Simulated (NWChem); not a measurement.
**An input for [CF3]− (SMILES F[C-](F)F)**

[CF3]−: 4 atoms, total charge -1, spin state singlet. As SMILES, `F[C-](F)F`. The shape is that of a PBE0-D4/def2-TZVPD optimisation.

| atom | x (Å) | y (Å) | z (Å) |
| --- | --- | --- | --- |
| F | -1.2221 | 0.0388 | 0.3319 |
| C | -0.0667 | -0.1005 | -0.4815 |
| F | 0.6702 | -1.0344 | 0.2937 |
| F | 0.6187 | 1.0961 | -0.1442 |

Settings wanted:

* task: energy
* method: MP2
* basis set: 6-311+G**
* reference: RHF
* relativity: none
* frozen core orbitals: 4
* SCF convergence threshold: 1e-08
* iteration cap: 80
* symmetry: none
* module: mp2
* d and f functions: spherical

Write the NWChem 7.3.0 input and the command.

One that was run (others would do as well):

mol.xyz:
```
4
CF3
F     -1.222100     0.038800     0.331900
C     -0.066700    -0.100500    -0.481500
F      0.670200    -1.034400     0.293700
F      0.618700     1.096100    -0.144200
```

mol.nw:
```
start mol
title "CF3"
memory stack 880 mb heap 220 mb global 1100 mb
charge -1
geometry units angstrom noautosym nocenter noautoz
  load format xyz mol.xyz
end
basis spherical bse
  * library 6-311+G**
end
scf
  thresh 1e-08
  maxiter 80
  noprint "final vectors analysis"
end
mp2
  freeze core 4
  tight
end
task mp2
```

```bash
$ nwchem mol.nw > mol.out
```

Calculated total energy: -337.01213 Eh.

Cost: the NWChem run behind this (4 atoms in its input) took 6.6 s on one thread of AMD EPYC 9R45 (Zen 5). The host was shared with other jobs.
